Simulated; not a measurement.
Molecular dynamics of C₄H₇N

input.yaml

```yaml
crystal:
  periodic: [false, false, false]
  atoms:
    - { symbol: C, position_ang: [-1.53372, 2.140514, 1.419784] }
    - { symbol: C, position_ang: [-0.740284, 1.291434, 1.071444] }
    - { symbol: C, position_ang: [0.213171, 0.271938, 0.61879] }
    - { symbol: C, position_ang: [-0.367029, -0.480801, -0.583851] }
    - { symbol: "N", position_ang: [0.896999, -1.56063, -1.141037] }
    - { symbol: H, position_ang: [-2.233702, 2.878856, 1.730903] }
    - { symbol: H, position_ang: [0.406988, -0.424483, 1.449189] }
    - { symbol: H, position_ang: [1.183349, 0.762643, 0.397636] }
    - { symbol: H, position_ang: [-0.47601, 0.188824, -1.447681] }
    - { symbol: H, position_ang: [-0.121269, -1.924831, -0.906022] }
    - { symbol: H, position_ang: [1.208402, -1.457257, -2.101697] }
    - { symbol: H, position_ang: [1.640104, -1.741408, -0.473561] }
basis:
  gaussian: { orbitals: "6-31G" }
hamiltonian:
  xc: b3lyp
md:
  timestep: 0.5
  n_steps: 200
  ensemble: nve
  temperature: 100.0
  initial_velocities: maxwell_boltzmann
  seed: 11355
```

Command:

```bash
$ dft run input.yaml --threads 1 --pin off --max-ram 2048MiB --backend cpu --events-out ev --progress --plain --runs-dir out
```

It starts at the highest image of a converged band. Of that band: The profile has 2 maxima (images 1, 4) with wells between them (image 2): this band takes more than one step, which may be the mechanism or a detour left from its start path. Neighbouring images differ by up to 3.6 eV, so the band resolves the path poorly. A vibrational analysis at the climbing image gives one clearly imaginary mode, 1171i cm⁻¹: a first-order saddle point.

Output, in part (one step line in 4, the closing report, with atoms numbered from 0):

```
md step     0: t =     0.00 fs  T =   100.0 K  F+E_penalty+E_count = -5744.81135290 eV  E_kin = 0.129260 eV  conserved = -5744.68209290 eV  (26 SCF iters)
md step     4: t =     2.00 fs  T =    73.8 K  F+E_penalty+E_count = -5744.77697930 eV  E_kin = 0.095387 eV  conserved = -5744.68159235 eV  (27 SCF iters)
md step     8: t =     4.00 fs  T =    54.8 K  F+E_penalty+E_count = -5744.75256284 eV  E_kin = 0.070873 eV  conserved = -5744.68168936 eV  (28 SCF iters)
md step    12: t =     6.00 fs  T =    42.8 K  F+E_penalty+E_count = -5744.73685511 eV  E_kin = 0.055262 eV  conserved = -5744.68159275 eV  (27 SCF iters)
md step    16: t =     8.00 fs  T =    54.9 K  F+E_penalty+E_count = -5744.75250301 eV  E_kin = 0.071021 eV  conserved = -5744.68148244 eV  (27 SCF iters)
md step    20: t =    10.00 fs  T =   107.2 K  F+E_penalty+E_count = -5744.82006639 eV  E_kin = 0.138512 eV  conserved = -5744.68155413 eV  (27 SCF iters)
md step    24: t =    12.00 fs  T =   205.4 K  F+E_penalty+E_count = -5744.94618507 eV  E_kin = 0.265488 eV  conserved = -5744.68069674 eV  (27 SCF iters)
md step    28: t =    14.00 fs  T =   505.5 K  F+E_penalty+E_count = -5745.33320926 eV  E_kin = 0.653391 eV  conserved = -5744.67981792 eV  (27 SCF iters)
md step    32: t =    16.00 fs  T =  1182.3 K  F+E_penalty+E_count = -5746.20909089 eV  E_kin = 1.528194 eV  conserved = -5744.68089732 eV  (24 SCF iters)
md step    36: t =    18.00 fs  T =  2122.1 K  F+E_penalty+E_count = -5747.43133447 eV  E_kin = 2.743002 eV  conserved = -5744.68833203 eV  (25 SCF iters)
md step    40: t =    20.00 fs  T =  2302.0 K  F+E_penalty+E_count = -5747.66448147 eV  E_kin = 2.975521 eV  conserved = -5744.68896072 eV  (26 SCF iters)
md step    44: t =    22.00 fs  T =  1652.9 K  F+E_penalty+E_count = -5746.81922313 eV  E_kin = 2.136491 eV  conserved = -5744.68273198 eV  (26 SCF iters)
md step    48: t =    24.00 fs  T =  1063.2 K  F+E_penalty+E_count = -5746.05592521 eV  E_kin = 1.374251 eV  conserved = -5744.68167412 eV  (26 SCF iters)
md step    52: t =    26.00 fs  T =   736.5 K  F+E_penalty+E_count = -5745.63376688 eV  E_kin = 0.951968 eV  conserved = -5744.68179850 eV  (27 SCF iters)
md step    56: t =    28.00 fs  T =   667.0 K  F+E_penalty+E_count = -5745.54329783 eV  E_kin = 0.862152 eV  conserved = -5744.68114629 eV  (27 SCF iters)
md step    60: t =    30.00 fs  T =  1004.2 K  F+E_penalty+E_count = -5745.97876387 eV  E_kin = 1.298003 eV  conserved = -5744.68076135 eV  (25 SCF iters)
md step    64: t =    32.00 fs  T =  1570.5 K  F+E_penalty+E_count = -5746.72740864 eV  E_kin = 2.030053 eV  conserved = -5744.69735531 eV  (24 SCF iters)
md step    68: t =    34.00 fs  T =  1924.3 K  F+E_penalty+E_count = -5747.17627872 eV  E_kin = 2.487353 eV  conserved = -5744.68892621 eV  (24 SCF iters)
md step    72: t =    36.00 fs  T =  2154.4 K  F+E_penalty+E_count = -5747.47447218 eV  E_kin = 2.784803 eV  conserved = -5744.68966873 eV  (26 SCF iters)
md step    76: t =    38.00 fs  T =  1194.1 K  F+E_penalty+E_count = -5746.22412321 eV  E_kin = 1.543439 eV  conserved = -5744.68068395 eV  (25 SCF iters)
md step    80: t =    40.00 fs  T =   688.6 K  F+E_penalty+E_count = -5745.57066616 eV  E_kin = 0.890027 eV  conserved = -5744.68063928 eV  (27 SCF iters)
md step    84: t =    42.00 fs  T =   691.6 K  F+E_penalty+E_count = -5745.57508582 eV  E_kin = 0.893965 eV  conserved = -5744.68112126 eV  (27 SCF iters)
md step    88: t =    44.00 fs  T =  1169.6 K  F+E_penalty+E_count = -5746.19153880 eV  E_kin = 1.511803 eV  conserved = -5744.67973606 eV  (26 SCF iters)
md step    92: t =    46.00 fs  T =  2154.9 K  F+E_penalty+E_count = -5747.48298783 eV  E_kin = 2.785418 eV  conserved = -5744.69757004 eV  (24 SCF iters)
md step    96: t =    48.00 fs  T =  1173.9 K  F+E_penalty+E_count = -5746.16996218 eV  E_kin = 1.517360 eV  conserved = -5744.65260180 eV  (24 SCF iters)
md step   100: t =    50.00 fs  T =  2071.4 K  F+E_penalty+E_count = -5747.38347991 eV  E_kin = 2.677482 eV  conserved = -5744.70599807 eV  (25 SCF iters)
md step   104: t =    52.00 fs  T =  1326.2 K  F+E_penalty+E_count = -5746.39558427 eV  E_kin = 1.714208 eV  conserved = -5744.68137632 eV  (26 SCF iters)
md step   108: t =    54.00 fs  T =   732.2 K  F+E_penalty+E_count = -5745.62751918 eV  E_kin = 0.946390 eV  conserved = -5744.68112875 eV  (27 SCF iters)
md step   112: t =    56.00 fs  T =   549.6 K  F+E_penalty+E_count = -5745.39141517 eV  E_kin = 0.710411 eV  conserved = -5744.68100443 eV  (26 SCF iters)
md step   116: t =    58.00 fs  T =   801.8 K  F+E_penalty+E_count = -5745.71726668 eV  E_kin = 1.036373 eV  conserved = -5744.68089342 eV  (27 SCF iters)
md step   120: t =    60.00 fs  T =  1520.7 K  F+E_penalty+E_count = -5746.64668548 eV  E_kin = 1.965608 eV  conserved = -5744.68107752 eV  (25 SCF iters)
md step   124: t =    62.00 fs  T =  2506.4 K  F+E_penalty+E_count = -5747.94141285 eV  E_kin = 3.239743 eV  conserved = -5744.70167010 eV  (24 SCF iters)
md step   128: t =    64.00 fs  T =  1251.4 K  F+E_penalty+E_count = -5746.26954810 eV  E_kin = 1.617621 eV  conserved = -5744.65192746 eV  (24 SCF iters)
md step   132: t =    66.00 fs  T =  1809.1 K  F+E_penalty+E_count = -5747.04056239 eV  E_kin = 2.338380 eV  conserved = -5744.70218204 eV  (25 SCF iters)
md step   136: t =    68.00 fs  T =   966.2 K  F+E_penalty+E_count = -5745.92887184 eV  E_kin = 1.248944 eV  conserved = -5744.67992794 eV  (26 SCF iters)
md step   140: t =    70.00 fs  T =   605.9 K  F+E_penalty+E_count = -5745.46388481 eV  E_kin = 0.783147 eV  conserved = -5744.68073821 eV  (26 SCF iters)
md step   144: t =    72.00 fs  T =   850.3 K  F+E_penalty+E_count = -5745.77982213 eV  E_kin = 1.099040 eV  conserved = -5744.68078176 eV  (25 SCF iters)
md step   148: t =    74.00 fs  T =  1626.2 K  F+E_penalty+E_count = -5746.78489407 eV  E_kin = 2.102054 eV  conserved = -5744.68284048 eV  (25 SCF iters)
md step   152: t =    76.00 fs  T =  2470.8 K  F+E_penalty+E_count = -5747.88972367 eV  E_kin = 3.193708 eV  conserved = -5744.69601548 eV  (25 SCF iters)
md step   156: t =    78.00 fs  T =  1634.5 K  F+E_penalty+E_count = -5746.78991457 eV  E_kin = 2.112782 eV  conserved = -5744.67713302 eV  (24 SCF iters)
md step   160: t =    80.00 fs  T =  1283.6 K  F+E_penalty+E_count = -5746.35293992 eV  E_kin = 1.659152 eV  conserved = -5744.69378793 eV  (25 SCF iters)
md step   164: t =    82.00 fs  T =   689.3 K  F+E_penalty+E_count = -5745.57202104 eV  E_kin = 0.891046 eV  conserved = -5744.68097499 eV  (24 SCF iters)
md step   168: t =    84.00 fs  T =   559.2 K  F+E_penalty+E_count = -5745.40246246 eV  E_kin = 0.722860 eV  conserved = -5744.67960217 eV  (26 SCF iters)
md step   172: t =    86.00 fs  T =  1257.9 K  F+E_penalty+E_count = -5746.30887698 eV  E_kin = 1.625955 eV  conserved = -5744.68292154 eV  (25 SCF iters)
md step   176: t =    88.00 fs  T =  2183.6 K  F+E_penalty+E_count = -5747.51157775 eV  E_kin = 2.822559 eV  conserved = -5744.68901911 eV  (25 SCF iters)
md step   180: t =    90.00 fs  T =  2325.6 K  F+E_penalty+E_count = -5747.69542992 eV  E_kin = 3.006014 eV  conserved = -5744.68941543 eV  (25 SCF iters)
md step   184: t =    92.00 fs  T =  1598.5 K  F+E_penalty+E_count = -5746.75053001 eV  E_kin = 2.066188 eV  conserved = -5744.68434237 eV  (25 SCF iters)
md step   188: t =    94.00 fs  T =   848.5 K  F+E_penalty+E_count = -5745.77747448 eV  E_kin = 1.096748 eV  conserved = -5744.68072692 eV  (26 SCF iters)
md step   192: t =    96.00 fs  T =   670.7 K  F+E_penalty+E_count = -5745.54699523 eV  E_kin = 0.866974 eV  conserved = -5744.68002084 eV  (27 SCF iters)
md step   196: t =    98.00 fs  T =  1219.4 K  F+E_penalty+E_count = -5746.25866100 eV  E_kin = 1.576204 eV  conserved = -5744.68245687 eV  (24 SCF iters)
md step   200: t =   100.00 fs  T =  2023.4 K  F+E_penalty+E_count = -5747.30264535 eV  E_kin = 2.615482 eV  conserved = -5744.68716300 eV  (25 SCF iters)
Total energy: -5747.30286201 eV, -211.2094845172 hartree
Atom 0 at    -1.608168     2.075855     1.322079 Å, force     0.904456    -0.761569    -0.011599 eV/Å
Atom 1 at    -0.718091     1.261082     1.101951 Å, force     0.324762     1.524213    -1.056799 eV/Å
Atom 2 at     0.304670     0.309693     0.604659 Å, force    -1.561071    -2.976690     3.197310 eV/Å
Atom 3 at    -0.171001    -0.521882    -0.533406 Å, force    -1.647362    -0.883638    -4.882161 eV/Å
Atom 4 at     0.818215    -1.470407    -1.119688 Å, force     0.264252     1.631354     0.291105 eV/Å
Atom 5 at    -2.354360     2.797621     1.566377 Å, force     0.001364    -0.133312     0.032849 eV/Å
Atom 6 at     0.239816    -0.466559     1.435962 Å, force     1.072917     0.652538    -0.154342 eV/Å
Atom 7 at     1.365869     0.439929     0.371280 Å, force    -0.137836     1.339624     0.492872 eV/Å
Atom 8 at    -0.453724     0.267965    -1.350300 Å, force     0.649250    -1.515822     0.745479 eV/Å
Atom 9 at    -1.071287    -1.200835    -0.553031 Å, force    -0.060183     1.416624     1.629590 eV/Å
Atom 10 at     0.931066    -1.393688    -2.100962 Å, force     0.393023    -0.185040    -0.645916 eV/Å
Atom 11 at     1.241832    -2.244079    -0.649239 Å, force    -0.203571    -0.108282     0.361612 eV/Å
Dipole moment:     0.052821    -0.175504    -0.115598 e Å
```

All steps were run. Fragments with unpaired electrons part while the orbitals are held closed-shell, so from then on the energies and the motion are artefacts of the method.

Between its relaxed ends the band would form N5–H10 and break C4–H10. These pairs go: N5–H10 1.11 → 1.99 Å, C4–H10 1.50 → 1.13 Å. In the last frame they stand as before the step (other bonds may differ from the relaxed reactants and products). These pairs come and go: their bonding changes 12 times, last at 86 of 100 fs, so the outcome isn't settled. It ends as one piece, C4H7N. Pairs count as bonded within 1.25 times the sum of covalent radii (0.12 Å more for H–H).

Last frame:

```xyz
12
Properties=species:S:1:pos:R:3
C -1.608 2.076 1.322
C -0.718 1.261 1.102
C 0.305 0.310 0.605
C -0.171 -0.522 -0.533
N 0.818 -1.470 -1.120
H -2.354 2.798 1.566
H 0.240 -0.467 1.436
H 1.366 0.440 0.371
H -0.454 0.268 -1.350
H -1.071 -1.201 -0.553
H 0.931 -1.394 -2.101
H 1.242 -2.244 -0.649
```

Time of the run: 9.8 min on 1 thread of Arm Neoverse V1, on a shared host, peak memory 0.13 GiB.
